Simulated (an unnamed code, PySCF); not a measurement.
Molecule: C4H8 (charge 0, singlet). SMILES: C/C=C/C
Geometry: optimised at B3LYP-D3(BJ)/def2-TZVP (unnamed code).


Wanted: enthalpy of formation at 298 K (from the atomisation energy, B3LYP-D3(BJ)/def2-TZVP harmonic zero-point and thermal terms from PySCF, and the atoms' enthalpies of formation in the G2/97 table; no spin-orbit terms, and no core term in the frozen-core levels), in kcal/mol. Cores are frozen in the correlated levels unless marked. UHF or UKS for open shells. No spin-orbit coupling. Non-relativistic unless marked X2C. The coupled-cluster limit lacks core correlation, which all-electron functionals hold. CBS(X,Y): correlation extrapolated as X^-3; Hartree-Fock from the larger set. [CCSD(T)-MP2]/basis is that difference in the basis named.

```
level                         program  enthalpy of formation at 298 K (kcal/mol)
---------------------  --------------  -----------------------------------------
PBE0/def2-QZVPP               unnamed                                       -6.8
BHLYP/def2-TZVPD              unnamed                                       27.5
r2SCANh-D4/def2-TZVPD  unnamed + dftd4                                        1.6
RPA@PBE/cc-pVQZ               unnamed                                       57.6
MP2/cc-pVTZ                   unnamed                                       13.8
SCS-MP2/cc-pVTZ               unnamed                                       15.7
```

Problem. Estimate the value at RI-MP2/CBS(aug-cc-pVTZ,aug-cc-pVQZ)+[CCSD(T)-MP2]/aug-cc-pVTZ as computed with the unnamed code.

Solution. -0.8 kcal/mol, so SCS-MP2/cc-pVTZ differs from it by 16.5 kcal/mol.
